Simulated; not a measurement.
## Nudged elastic band run: BClFH3

Input file:

```yaml
crystal:
  periodic: [false, false, false]
  atoms:
    - { symbol: B, position_ang: [-0.248648, 0.346117, -0.858054] }
    - { symbol: F, position_ang: [0.82047, 1.093177, -0.527503] }
    - { symbol: H, position_ang: [-0.049307, -0.650825, -1.518841] }
    - { symbol: H, position_ang: [-1.343054, 0.779487, -0.56696] }
    - { symbol: H, position_ang: [0.925106, -0.412468, 1.877404] }
    - { symbol: Cl, position_ang: [-0.104666, -1.15549, 1.594055] }
magnetization:
  spin_polarized: true
basis:
  gaussian: { orbitals: def2-SVPD }
hamiltonian:
  xc: pbe
  dispersion: d4
neb:
  order_check: false
  images: 9
  f_tol: 0.03
  max_iterations: 60
  optimiser: fire
  climbing: immediate
  final_atoms:
    - { symbol: B, position_ang: [-0.55407796, -0.20436403, -0.44603286] }
    - { symbol: F, position_ang: [1.2056082, 0.92605854, 0.24713996] }
    - { symbol: H, position_ang: [0.01564121, -0.66245787, -1.40370666] }
    - { symbol: H, position_ang: [-1.2731024, 0.7623242, -0.45544818] }
    - { symbol: H, position_ang: [1.22615671, 0.41681134, 1.04052767] }
    - { symbol: Cl, position_ang: [-0.62032476, -1.23837418, 1.01762107] }
  initial_path:
    images:
      - { positions_ang: [[-0.248648, 0.346117, -0.858054], [0.82047, 1.093177, -0.527503], [-0.049307, -0.650825, -1.518841], [-1.343054, 0.779487, -0.56696], [0.925106, -0.412468, 1.877404], [-0.104666, -1.15549, 1.594055]] }
      - { positions_ang: [[-0.26734915, 0.28345276, -0.78916879], [0.85630941, 1.04586613, -0.40821429], [-0.04076313, -0.64741811, -1.4954946], [-1.32554243, 0.7730778, -0.55007012], [0.91782135, -0.30379001, 1.70503824], [-0.14057505, -1.15119056, 1.53801056]] }
      - { positions_ang: [[-0.28605029, 0.22078852, -0.72028358], [0.89214883, 0.99855525, -0.28892557], [-0.03221927, -0.64401122, -1.47214819], [-1.30803086, 0.7666686, -0.53318024], [0.9105367, -0.19511203, 1.53267247], [-0.17648411, -1.14689112, 1.48196612]] }
      - { positions_ang: [[-0.30475144, 0.15812428, -0.65139837], [0.92798824, 0.95124438, -0.16963686], [-0.0236754, -0.64060433, -1.44880179], [-1.29051929, 0.7602594, -0.51629037], [0.90325206, -0.08643404, 1.36030671], [-0.21239316, -1.14259169, 1.42592167]] }
      - { positions_ang: [[-0.32345259, 0.09546004, -0.58251316], [0.96382766, 0.9039335, -0.05034814], [-0.01513154, -0.63719744, -1.42545539], [-1.27300773, 0.75385021, -0.49940049], [0.89596741, 0.02224395, 1.18794095], [-0.24830222, -1.13829225, 1.36987723]] }
      - { positions_ang: [[-0.34215373, 0.0327958, -0.51362795], [0.99966707, 0.85662263, 0.06894057], [-0.00658767, -0.63379055, -1.40210899], [-1.25549616, 0.74744101, -0.48251061], [0.88868276, 0.13092193, 1.01557518], [-0.28421127, -1.13399281, 1.31383279]] }
      - { positions_ang: [[-0.38453858, -0.01463617, -0.50010893], [1.0408553, 0.87050981, 0.10458045], [-0.00214189, -0.63952402, -1.40242852], [-1.25901741, 0.75041765, -0.47709812], [0.95617755, 0.18809981, 1.02056568], [-0.35143397, -1.15486908, 1.25459045]] }
      - { positions_ang: [[-0.42692342, -0.06206813, -0.48658991], [1.08204352, 0.88439699, 0.14022033], [0.00230388, -0.64525748, -1.40274806], [-1.26253866, 0.75339428, -0.47168564], [1.02367234, 0.2452777, 1.02555618], [-0.41865667, -1.17574536, 1.1953481]] }
      - { positions_ang: [[-0.46930827, -0.1095001, -0.4730709], [1.12323175, 0.89828418, 0.17586021], [0.00674966, -0.65099094, -1.40306759], [-1.26605991, 0.75637092, -0.46627315], [1.09116713, 0.30245558, 1.03054667], [-0.48587936, -1.19662163, 1.13610576]] }
      - { positions_ang: [[-0.51169312, -0.15693206, -0.45955188], [1.16441998, 0.91217136, 0.21150009], [0.01119543, -0.65672441, -1.40338713], [-1.26958116, 0.75934756, -0.46086066], [1.15866192, 0.35963346, 1.03553717], [-0.55310206, -1.21749791, 1.07686341]] }
      - { positions_ang: [[-0.55407796, -0.20436403, -0.44603286], [1.2056082, 0.92605854, 0.24713996], [0.01564121, -0.66245787, -1.40370666], [-1.2731024, 0.7623242, -0.45544818], [1.22615671, 0.41681134, 1.04052767], [-0.62032476, -1.23837418, 1.01762107]] }
```

Launched with:

```bash
$ dft run input.yaml --threads 2 --pin off --max-ram 3072MiB --backend cpu --events-out ev --progress --plain --runs-dir out
```

Output, in part (warnings, iteration lines, the closing report on the highest movable image, with atoms numbered from 0):

```
NEB end point (image 0): max|allowed force component| = 7.136e-3 eV/Å (the criterion of neb.relax_end_points is 1.000e-2)
NEB end point (image 10): max|allowed force component| = 2.332e-2 eV/Å (the criterion of neb.relax_end_points is 1.000e-2)
NEB iter   1: max|band force component| = 2.821e0 eV/Å  barrier→ = 1.1848 eV  barrier← = 0.8308 eV  CI = image 4  Δτ_max = 0.0514 Å  (294 SCF iters)
NEB iter   2: max|band force component| = 1.805e0 eV/Å  barrier→ = 0.8407 eV  barrier← = 0.4867 eV  CI = image 4  Δτ_max = 0.0788 Å  (265 SCF iters)
NEB iter   3: max|band force component| = 2.975e0 eV/Å  barrier→ = 0.7047 eV  barrier← = 0.3507 eV  CI = image 5  Δτ_max = 0.0132 Å  (268 SCF iters)
NEB iter   4: max|band force component| = 1.748e0 eV/Å  barrier→ = 0.6967 eV  barrier← = 0.3427 eV  CI = image 5  Δτ_max = 0.0203 Å  (275 SCF iters)
NEB iter   5: max|band force component| = 6.093e-1 eV/Å  barrier→ = 0.6826 eV  barrier← = 0.3287 eV  CI = image 5  Δτ_max = 0.0218 Å  (271 SCF iters)
NEB iter   6: max|band force component| = 1.108e0 eV/Å  barrier→ = 0.6654 eV  barrier← = 0.3114 eV  CI = image 5  Δτ_max = 0.0012 Å  (271 SCF iters)
NEB iter   7: max|band force component| = 1.047e0 eV/Å  barrier→ = 0.6646 eV  barrier← = 0.3107 eV  CI = image 5  Δτ_max = 0.0023 Å  (200 SCF iters)
NEB iter   8: max|band force component| = 9.257e-1 eV/Å  barrier→ = 0.6632 eV  barrier← = 0.3092 eV  CI = image 5  Δτ_max = 0.0033 Å  (214 SCF iters)
NEB iter   9: max|band force component| = 7.430e-1 eV/Å  barrier→ = 0.6611 eV  barrier← = 0.3072 eV  CI = image 5  Δτ_max = 0.0041 Å  (233 SCF iters)
NEB iter  10: max|band force component| = 5.031e-1 eV/Å  barrier→ = 0.6585 eV  barrier← = 0.3045 eV  CI = image 5  Δτ_max = 0.0045 Å  (247 SCF iters)
NEB iter  11: max|band force component| = 3.797e-1 eV/Å  barrier→ = 0.6555 eV  barrier← = 0.3015 eV  CI = image 5  Δτ_max = 0.0045 Å  (254 SCF iters)
NEB iter  12: max|band force component| = 3.485e-1 eV/Å  barrier→ = 0.6522 eV  barrier← = 0.2982 eV  CI = image 5  Δτ_max = 0.0004 Å  (260 SCF iters)
NEB iter  13: max|band force component| = 3.448e-1 eV/Å  barrier→ = 0.6518 eV  barrier← = 0.2978 eV  CI = image 5  Δτ_max = 0.0008 Å  (179 SCF iters)
NEB iter  14: max|band force component| = 3.374e-1 eV/Å  barrier→ = 0.6511 eV  barrier← = 0.2971 eV  CI = image 5  Δτ_max = 0.0012 Å  (190 SCF iters)
NEB iter  15: max|band force component| = 3.263e-1 eV/Å  barrier→ = 0.6500 eV  barrier← = 0.2961 eV  CI = image 5  Δτ_max = 0.0015 Å  (193 SCF iters)
NEB iter  16: max|band force component| = 3.117e-1 eV/Å  barrier→ = 0.6487 eV  barrier← = 0.2948 eV  CI = image 5  Δτ_max = 0.0019 Å  (193 SCF iters)
NEB iter  17: max|band force component| = 2.938e-1 eV/Å  barrier→ = 0.6472 eV  barrier← = 0.2932 eV  CI = image 5  Δτ_max = 0.0022 Å  (202 SCF iters)
NEB iter  18: max|band force component| = 2.727e-1 eV/Å  barrier→ = 0.6456 eV  barrier← = 0.2916 eV  CI = image 5  Δτ_max = 0.0028 Å  (203 SCF iters)
NEB iter  19: max|band force component| = 2.460e-1 eV/Å  barrier→ = 0.6437 eV  barrier← = 0.2897 eV  CI = image 5  Δτ_max = 0.0003 Å  (202 SCF iters)
NEB iter  20: max|band force component| = 2.430e-1 eV/Å  barrier→ = 0.6435 eV  barrier← = 0.2895 eV  CI = image 5  Δτ_max = 0.0007 Å  (178 SCF iters)
NEB iter  21: max|band force component| = 2.371e-1 eV/Å  barrier→ = 0.6431 eV  barrier← = 0.2891 eV  CI = image 5  Δτ_max = 0.0010 Å  (184 SCF iters)
NEB iter  22: max|band force component| = 2.283e-1 eV/Å  barrier→ = 0.6425 eV  barrier← = 0.2885 eV  CI = image 5  Δτ_max = 0.0013 Å  (186 SCF iters)
NEB iter  23: max|band force component| = 2.184e-1 eV/Å  barrier→ = 0.6417 eV  barrier← = 0.2878 eV  CI = image 5  Δτ_max = 0.0016 Å  (190 SCF iters)
NEB iter  24: max|band force component| = 2.117e-1 eV/Å  barrier→ = 0.6409 eV  barrier← = 0.2869 eV  CI = image 5  Δτ_max = 0.0019 Å  (197 SCF iters)
NEB iter  25: max|band force component| = 2.035e-1 eV/Å  barrier→ = 0.6399 eV  barrier← = 0.2860 eV  CI = image 5  Δτ_max = 0.0024 Å  (196 SCF iters)
NEB iter  26: max|band force component| = 1.930e-1 eV/Å  barrier→ = 0.6388 eV  barrier← = 0.2849 eV  CI = image 5  Δτ_max = 0.0030 Å  (198 SCF iters)
NEB iter  27: max|band force component| = 1.794e-1 eV/Å  barrier→ = 0.6376 eV  barrier← = 0.2836 eV  CI = image 5  Δτ_max = 0.0038 Å  (201 SCF iters)
NEB iter  28: max|band force component| = 1.622e-1 eV/Å  barrier→ = 0.6363 eV  barrier← = 0.2823 eV  CI = image 5  Δτ_max = 0.0046 Å  (201 SCF iters)
NEB iter  29: max|band force component| = 1.409e-1 eV/Å  barrier→ = 0.6350 eV  barrier← = 0.2811 eV  CI = image 5  Δτ_max = 0.0055 Å  (221 SCF iters)
NEB iter  30: max|band force component| = 1.149e-1 eV/Å  barrier→ = 0.6338 eV  barrier← = 0.2799 eV  CI = image 5  Δτ_max = 0.0065 Å  (231 SCF iters)
NEB iter  31: max|band force component| = 1.047e-1 eV/Å  barrier→ = 0.6328 eV  barrier← = 0.2788 eV  CI = image 5  Δτ_max = 0.0074 Å  (236 SCF iters)
NEB iter  32: max|band force component| = 1.048e-1 eV/Å  barrier→ = 0.6319 eV  barrier← = 0.2779 eV  CI = image 5  Δτ_max = 0.0081 Å  (233 SCF iters)
NEB iter  33: max|band force component| = 9.992e-2 eV/Å  barrier→ = 0.6312 eV  barrier← = 0.2773 eV  CI = image 5  Δτ_max = 0.0086 Å  (243 SCF iters)
NEB iter  34: max|band force component| = 8.749e-2 eV/Å  barrier→ = 0.6308 eV  barrier← = 0.2769 eV  CI = image 5  Δτ_max = 0.0006 Å  (248 SCF iters)
NEB iter  35: max|band force component| = 8.316e-2 eV/Å  barrier→ = 0.6308 eV  barrier← = 0.2768 eV  CI = image 5  Δτ_max = 0.0012 Å  (181 SCF iters)
NEB iter  36: max|band force component| = 7.481e-2 eV/Å  barrier→ = 0.6307 eV  barrier← = 0.2767 eV  CI = image 5  Δτ_max = 0.0018 Å  (188 SCF iters)
NEB iter  37: max|band force component| = 6.305e-2 eV/Å  barrier→ = 0.6305 eV  barrier← = 0.2766 eV  CI = image 5  Δτ_max = 0.0022 Å  (190 SCF iters)
NEB iter  38: max|band force component| = 5.356e-2 eV/Å  barrier→ = 0.6304 eV  barrier← = 0.2765 eV  CI = image 5  Δτ_max = 0.0026 Å  (197 SCF iters)
NEB iter  39: max|band force component| = 4.611e-2 eV/Å  barrier→ = 0.6304 eV  barrier← = 0.2765 eV  CI = image 5  Δτ_max = 0.0028 Å  (201 SCF iters)
NEB iter  40: max|band force component| = 3.830e-2 eV/Å  barrier→ = 0.6304 eV  barrier← = 0.2765 eV  CI = image 5  Δτ_max = 0.0003 Å  (202 SCF iters)
NEB iter  41: max|band force component| = 3.793e-2 eV/Å  barrier→ = 0.6304 eV  barrier← = 0.2765 eV  CI = image 5  Δτ_max = 0.0006 Å  (179 SCF iters)
NEB iter  42: max|band force component| = 3.720e-2 eV/Å  barrier→ = 0.6304 eV  barrier← = 0.2765 eV  CI = image 5  Δτ_max = 0.0009 Å  (180 SCF iters)
NEB iter  43: max|band force component| = 3.609e-2 eV/Å  barrier→ = 0.6304 eV  barrier← = 0.2765 eV  CI = image 5  Δτ_max = 0.0012 Å  (183 SCF iters)
NEB iter  44: max|band force component| = 3.462e-2 eV/Å  barrier→ = 0.6304 eV  barrier← = 0.2765 eV  CI = image 5  Δτ_max = 0.0015 Å  (186 SCF iters)
NEB iter  45: max|band force component| = 3.275e-2 eV/Å  barrier→ = 0.6304 eV  barrier← = 0.2765 eV  CI = image 5  Δτ_max = 0.0017 Å  (187 SCF iters)
NEB iter  46: max|band force component| = 3.044e-2 eV/Å  barrier→ = 0.6304 eV  barrier← = 0.2765 eV  CI = image 5  Δτ_max = 0.0022 Å  (187 SCF iters)
NEB iter  47: max|band force component| = 2.737e-2 eV/Å  barrier→ = 0.6304 eV  barrier← = 0.2765 eV  CI = image 5  Δτ_max = 0.0000 Å  (439 SCF iters)
Total energy: -15949.79380159 eV, -586.1441110501 hartree
Atom 0 at    -0.288017     0.050695    -0.467547 Å, force     0.005645     0.009860    -0.006834 eV/Å
Atom 1 at     0.960550     0.830482     0.057751 Å, force    -0.004436    -0.001931    -0.002761 eV/Å
Atom 2 at     0.020645    -0.665062    -1.387202 Å, force    -0.000427    -0.001237     0.002136 eV/Å
Atom 3 at    -1.265137     0.756267    -0.440509 Å, force    -0.000305    -0.001751     0.001452 eV/Å
Atom 4 at     0.804797     0.068282     0.991421 Å, force     0.006232     0.005221    -0.000457 eV/Å
Atom 5 at    -0.232936    -1.040667     1.246186 Å, force    -0.006709    -0.010161     0.006464 eV/Å
Dipole moment:     0.061601    -0.019175     0.112574 e Å
```

The run converged. Another band between the same ends (9 images) ends at a top of the same energy, where a vibrational analysis finds 1 clearly imaginary mode. The orbitals stay closed-shell, which can raise the energy where a bond breaks towards radicals; this wasn't checked here.

Final band (atoms are numbered from 1 in the order of the input):

| image | path coordinate (Å) | energy (eV) | B1–F2 (Å) | H5–Cl6 (Å) | B1–Cl6 (Å) |
| --- | --- | --- | --- | --- | --- |
| 0 | 0.00 | 0.00 | 1.35 | 1.30 | 2.88 |
| 1 | 0.29 | 0.01 | 1.35 | 1.30 | 2.76 |
| 2 | 0.58 | 0.05 | 1.36 | 1.30 | 2.64 |
| 3 | 0.86 | 0.18 | 1.38 | 1.32 | 2.44 |
| 4 | 1.15 | 0.43 | 1.44 | 1.37 | 2.21 |
| 5 | 1.43 | 0.63 | 1.56 | 1.54 | 2.03 |
| 6 | 1.63 | 0.55 | 1.67 | 1.72 | 1.95 |
| 7 | 1.81 | 0.45 | 1.79 | 1.92 | 1.88 |
| 8 | 2.00 | 0.39 | 1.92 | 2.12 | 1.84 |
| 9 | 2.17 | 0.36 | 2.07 | 2.30 | 1.81 |
| 10 | 2.35 | 0.35 | 2.20 | 2.48 | 1.79 |

Run time: 8.4 min on 2 threads of Arm Neoverse V2, on a shared host, peak memory 0.16 GiB.
